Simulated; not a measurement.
# CH5FSi: molecular dynamics, part 2 of 2

The plan is to follow the molecule's vibrations and see whether its bonds hold. The start is relaxed first. Runs: 150 steps of 0.5 fs under a Langevin thermostat at 1500 K; 150 steps of 0.25 fs at constant energy, with velocities drawn for 1000 K. SMILES of the start: C[SiH2]F.

RKS B3LYP-D4/STO-3G. The steps go on from the part before.

## Step 9: What the atoms did

One step in 8; energies are changes from step 0:

```
time (fs)  T (K)  potential energy change (meV/atom)  total energy change (meV/atom)
      0.0   1000                                 0.0                            0.00
      2.0   1035                                -3.5                           -0.07
      4.0   1300                               -29.2                           -0.09
      6.0    880                                11.7                            0.08
      8.0   1256                               -25.0                           -0.12
     10.0    895                                10.2                           -0.02
     12.0    903                                 9.3                           -0.10
     14.0   1160                               -15.5                           -0.02
     16.0   1203                               -19.6                            0.05
     18.0   1549                               -53.4                           -0.17
     20.0    859                                13.8                            0.12
     22.0   1373                               -36.4                           -0.27
     24.0   1200                               -19.3                            0.03
     26.0   1080                                -7.7                            0.01
     28.0   1333                               -32.4                           -0.11
     30.0    827                                16.8                            0.04
     32.0    964                                 3.3                           -0.17
     34.0    975                                 2.5                            0.04
     36.0   1205                               -20.0                           -0.07
     37.5   1275                               -26.7                           -0.06
```

time (fs), T (K) and a bar:
```
      0.0       1000 ###########
      1.8        931 ########
      3.2       1353 #######################
      5.0       1076 #############
      6.5        871 ######
      8.2       1322 ######################
      9.8       1035 ############
     11.5        698 
     13.0       1184 #################
     14.8       1101 ##############
     16.2       1255 ####################
     18.0       1549 ##############################
     19.5       1083 ##############
     21.2        980 ##########
     22.8       1520 #############################
     24.5       1069 #############
     26.0       1080 #############
     27.8       1325 ######################
     29.2       1118 ###############
     31.0        708 
     32.5       1039 ############
     34.2        980 ##########
     35.8       1175 #################
     37.5       1275 ####################
```

## Step 10: Frames from the trajectory

Positions (Å) and forces (eV/Å):

```xyz
8
time_fs=4.8 T=1139 dE=-0.1078
Si    0.145   -0.328   -0.048    2.196    1.117   -0.672
C    -0.202   -0.254    1.798   -0.259    2.376    0.553
H    -1.096   -0.865    2.017   -0.641    1.079   -0.070
H     0.513   -0.780    2.431    0.954    0.478    0.018
H    -0.268    0.941    2.099   -0.158   -4.052   -0.494
H     1.645    0.011   -0.380   -1.947   -1.370    0.590
H    -0.427    0.795   -0.694   -0.714    0.877   -0.080
F    -0.633   -1.579   -0.779    0.570   -0.506    0.155
8
time_fs=9.5 T=1166 dE=-0.1306
Si    0.158   -0.327   -0.053   -2.289    1.347    0.455
C    -0.218   -0.256    1.802    1.517   -3.256   -2.631
H    -1.208   -0.758    1.789    0.788   -0.030    1.644
H     0.700   -0.677    2.287   -1.654   -0.768    0.291
H    -0.229    0.715    2.132   -0.795    3.296    0.905
H     1.482   -0.008   -0.276    2.165   -0.525   -0.520
H    -0.495    0.783   -0.665   -0.360    0.696   -0.179
F    -0.636   -1.576   -0.762    0.627   -0.759    0.034
8
time_fs=14.0 T=1160 dE=-0.1241
Si    0.159   -0.317   -0.056   -1.972    3.746   -1.452
C    -0.213   -0.281    1.769   -0.281    3.950    0.389
H    -1.223   -0.677    1.859    0.175   -1.119    0.961
H     0.651   -0.727    2.241   -0.408   -1.084    1.130
H    -0.316    0.804    2.258    0.540   -2.511   -1.704
H     1.604   -0.159   -0.247   -0.367   -0.430   -0.291
H    -0.638    0.939   -0.693    1.756   -2.069    0.982
F    -0.631   -1.581   -0.745    0.557   -0.483   -0.014
8
time_fs=18.8 T=1413 dE=-0.3222
Si    0.146   -0.285   -0.067    2.617   -3.035    0.413
C    -0.210   -0.276    1.737   -0.818   -2.469    3.170
H    -1.163   -0.763    2.094    0.215    0.421   -1.453
H     0.473   -0.941    2.360    0.039    1.549   -0.898
H    -0.322    0.709    2.184    0.778    0.534    0.112
H     1.701   -0.379   -0.280   -2.359    0.370    0.101
H    -0.497    0.791   -0.574   -0.840    2.673   -1.382
F    -0.620   -1.591   -0.728    0.367   -0.044   -0.064
8
time_fs=23.5 T=1364 dE=-0.2829
Si    0.144   -0.268   -0.077   -3.886   -0.227    0.087
C    -0.221   -0.308    1.747   -0.062    2.497    1.353
H    -1.123   -0.790    2.084   -1.922    0.545   -0.835
H     0.377   -0.931    2.372    2.371   -0.215    0.256
H    -0.183    0.778    2.151   -0.208   -2.171   -0.387
H     1.444   -0.541   -0.312    3.231    0.172   -0.538
H    -0.415    1.005   -0.648    0.711   -0.945    0.298
F    -0.606   -1.602   -0.712   -0.235    0.344   -0.235
8
time_fs=28.0 T=1333 dE=-0.2589
Si    0.127   -0.259   -0.086    1.145    0.428   -0.948
C    -0.232   -0.334    1.777    0.900    1.870    0.610
H    -1.310   -0.694    1.902    1.795    0.327    0.535
H     0.594   -0.878    2.350   -1.792   -0.029   -0.836
H    -0.098    0.741    2.164   -0.892   -1.570   -0.397
H     1.566   -0.623   -0.404   -1.022    1.011    0.466
H    -0.275    1.150   -0.719    0.517   -2.421    0.944
F    -0.594   -1.609   -0.699   -0.651    0.382   -0.374
8
time_fs=32.8 T=1046 dE=-0.0367
Si    0.116   -0.249   -0.099    3.583   -4.461    2.202
C    -0.232   -0.344    1.802    1.214    3.215   -3.026
H    -1.272   -0.569    1.819   -0.971   -1.478    1.242
H     0.580   -0.887    2.233   -0.221   -1.655    0.962
H    -0.132    0.666    2.204   -0.087    0.291    0.113
H     1.585   -0.533   -0.425   -1.409    0.476    0.684
H    -0.056    0.943   -0.662   -1.376    3.312   -1.669
F    -0.589   -1.613   -0.689   -0.733    0.300   -0.509
8
time_fs=37.5 T=1275 dE=-0.2136
Si    0.123   -0.261   -0.100   -1.988    2.081    0.510
C    -0.218   -0.320    1.781   -1.052    0.418    1.045
H    -1.292   -0.672    1.964    1.394    0.471   -0.351
H     0.441   -1.146    2.247   -0.824    1.916   -0.416
H    -0.165    0.736    2.298    0.473   -2.515   -0.881
H     1.448   -0.360   -0.329    3.201   -0.665   -0.249
H    -0.067    1.104   -0.800   -0.758   -1.760    0.899
F    -0.591   -1.613   -0.685   -0.446    0.053   -0.557
```

Reading of run 2. The temperature starts at 1000 K and averages 1105 K in the second half, where it ranges from 686 to 1520 K; the start was no minimum (force components up to 6.2 eV/Å), and the potential energy that it sheds (10 meV/atom) turns into motion, which in so few atoms is no thermal temperature. The total energy strays from its start by at most 0.31 meV/atom, 0.3 % of the mean kinetic energy, so a step of 0.25 fs is short enough over this time. No bond forms or breaks.

## Step 11: Outcome

This closing draws on all 2 parts.

```
                                 quantity                                     value
                  relaxation of the start                   7 moves, 0.097 eV lower
                            run 1: length                       150 steps of 0.5 fs
  run 1: temperature, first and last step                           1312 and 1719 K
          run 1: temperature, second half           mean 1373 K, from 702 to 1897 K
     run 1: potential energy, second half  +109 meV/atom from this run's first step
            run 1: bonds formed or broken                                         0
                            run 2: length                      150 steps of 0.25 fs
  run 2: temperature, first and last step                           1000 and 1275 K
          run 2: temperature, second half           mean 1105 K, from 686 to 1520 K
     run 2: potential energy, second half   -10 meV/atom from this run's first step
run 2: largest change of the total energy                             0.31 meV/atom
            run 2: bonds formed or broken                                         0
```

**Reading.** Mean temperatures of the second halves: 1373 K, 1105 K. No bond formed or broke in any run. 38 fs on 8 atoms is far too short and small for converged averages. The nuclei move classically, without zero-point motion, which matters most for hydrogen. The basis is very small, so the numbers are rough.

Wall times with 8 atoms in the input: B3LYP-D4/STO-3G relaxation, 11 s; B3LYP-D4/STO-3G dynamics (2 runs), 2.6 min each. They ran on one thread of Arm Neoverse V1. Launch command: `dft run input.yaml --threads 1 --pin off --max-ram 2048MiB --backend cpu --events-out ev --progress --plain --runs-dir out`. The times give a sense of scale, and aren't a controlled comparison. The hosts were shared, so the times are rough. The program was a development build.
